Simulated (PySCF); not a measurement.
A species of formula C5H8O has this rotational fingerprint, computed with PBE0-D3(BJ)/def2-SVP geometry optimisation, gas phase (PySCF):

- Rotational constants: A = 11358, B = 1542, C = 1437 MHz
- Dipole components: |μa| = 1.39 D, |μb| = 0.10 D, |μc| = 0.48 D
- Inertial defect: -20.68 u·Å²
- κ: -0.98

Problem. Which candidate fits, each taken in the one conformer that was computed?
A. `[O:1]=[CH:2][CH:3]1[CH2:4][CH2:5][CH2:6]1` with O1–C2–C3–C4 105°, C2–C3–C4–C5 -132°, C3–C4–C5–C6 12°, C4–C5–C6–C3 -12°, C2–C3–C6–C5 130°
B. `[CH3:1][C@H:2]1[C@@H:3]2[C@@H:4]([OH:5])[C@H:6]12` with C3–C4–O5–H 161°
C. `[CH2:1]=[CH:2]/[CH:3]=[CH:4]\[CH2:5][OH:6]` with C1–C2–C3–C4 178°, C3–C4–C5–O6 128°, C4–C5–O6–H -57°

Solution. C. It is C=C/C=C\CO, a near-prolate asymmetric top, point group C1. The candidates at the same level (rigid rotor, commonest isotopes):

| SMILES | A (MHz) | B (MHz) | C (MHz) | μa (D) | μb (D) | μc (D) | Δ (u·Å²) | point group | rotor |
| --- | --- | --- | --- | --- | --- | --- | --- | --- | --- |
| O=CC1CCC1 | 7820 | 2628 | 2290 | 1.97 | 1.37 | 1.09 | -36.26 | C1 | asymmetric top |
| C=C/C=C\CO | 11358 | 1542 | 1437 | 1.39 | 0.10 | 0.48 | -20.68 | C1 | near-prolate asymmetric top |
| C[C@H]1[C@@H]2[C@@H](O)[C@H]12 | 14278 | 2085 | 2051 | 0.18 | 1.15 | 0.15 | -31.44 | – | – |

`O=CC1CCC1` has B 70 % too high; `C[C@H]1[C@@H]2[C@@H](O)[C@H]12` has C 43 % too high. No structure here is proved a minimum.

Cost: 3 timed runs behind this (PBE0-D3(BJ)/def2-SVP geometry optimisation; inputs of 14 atoms) needed 38 s to 1.7 min of wall time each, on one thread of Arm Neoverse V1 (where recorded). Some hosts were shared, so the times are rough.
